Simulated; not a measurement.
# What a trial cell of PdPt relaxes into

Theory: DFT PBE, scalar-relativistic, plane waves, PAW. Cutoff 420 eV, Γ-centred k mesh, Gaussian smearing, no spin polarisation in the final step.

PdPt was placed on the zinc blende structure type (F-43m, No. 216), with Pd in place of Zn, Pt in place of S, at a guessed volume.

```
Pd Pt
1.0
     0.00000    2.51946    2.51946
     2.51946    0.00000    2.51946
     2.51946    2.51946    0.00000
Pd Pt
1 1
Cartesian
  0.0000 0.0000 0.0000
  3.7792 3.7792 3.7792
```

Cell and atoms relax at zero pressure; the relaxation can't lower the symmetry of the start. After a coarse first stage the cell is made exact in the group found at 0.06 Å.

The zero of energy is the elements' standard structures at the same level; no fitted shifts are applied.

Q: Describe the relaxed structure.

A: It keeps F-43m (No. 216). The result has the zinc blende structure. Conventional cell: a = 5.786 Å. Pd has 4 Pt at 2.51 Å; Pt has 4 Pd at 2.51 Å.

```cif
data_structure
_symmetry_space_group_name_H-M 'F-43m'
_symmetry_Int_Tables_number 216
_cell_length_a 5.7856
_cell_length_b 5.7856
_cell_length_c 5.7856
_cell_angle_alpha 90.000
_cell_angle_beta 90.000
_cell_angle_gamma 90.000
_cell_volume 193.66
loop_
_atom_site_label
_atom_site_type_symbol
_atom_site_symmetry_multiplicity
_atom_site_Wyckoff_symbol
_atom_site_fract_x
_atom_site_fract_y
_atom_site_fract_z
_atom_site_occupancy
Pd1 Pd 4 a 0.00000 0.00000 0.00000 1
Pt1 Pt 4 c 0.25000 0.25000 0.25000 1
```

Q: What are its volume, energy, density and gap?

A: The volume per atom is 24.21 Å³, the density is 10.34 g/cm³ and the energy over the elements is 1.17 eV/atom. The gap on the 16×16×16 mesh is 0 eV (a metal).

The final run used a 16×16×16 mesh on its 2-atom cell and 0.10 eV smearing. The k mesh leaves about 4 meV/atom of noise in metals. Spin–orbit coupling is left out. A structure relaxed within its symmetry needn't be a true minimum.

Cost: 3 runs of about 0.51 core-minutes in all, on AMD EPYC 7R43 (Zen 3) (shared hosts).